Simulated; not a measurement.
Compare A (`C=C(C)C(=O)Cl`) with its isomer B (`CC(=C=O)CCl`).

Gas-phase electronic energies from the program, PBE0-D4/def2-TZVP geometries. CCSD(T)/CBS adds triple-zeta CCSD(T) − MP2 to the extrapolated MP2 energy (def2 sets, frozen cores). Functionals use def2-TZVPP. B3LYP here is the variant with VWN-RPA as its local correlation; programs differ in this. One conformer a species, not always the lowest.

(1) Which is lower in electronic energy at CCSD(T)/CBS, and by how much? (An estimate is asked.)

(2) Give E(B) − E(A) in kJ/mol with PBE0-D4, B3LYP, PBE-D4, B3LYP-D4, CCSD/def2-TZVPP, B2PLYP, ωB97M-V. (An estimate is asked.)

Largest T1 diagnostic: 0.014.

## Answers

(1) The calculation gave: A, by 49.0 kJ/mol.

(2) The program gave: PBE0-D4 41.2, B3LYP 41.9, PBE-D4 43.8, B3LYP-D4 44.5, CCSD/def2-TZVPP 44.3, B2PLYP 43.2, ωB97M-V 44.0. None reverses the order clearly.

In def2-TZVPP, CCSD(T) changes the Hartree–Fock value by +12.0 kJ/mol (the triples alone add +3.9 kJ/mol) and MP2 changes it by +7.3 kJ/mol.

Wall-clock times of runs on species here (11 atoms): PBE-D4/def2-TZVPP single point (2 runs), 2.6 to 2.8 s each; CCSD(T)/def2-TZVPP single point (2 runs), 3.4 to 4.4 min each. They ran on 4 threads of Arm Neoverse V1 or Arm Neoverse V2. The hosts were shared, so the times are rough. The program was a development build.
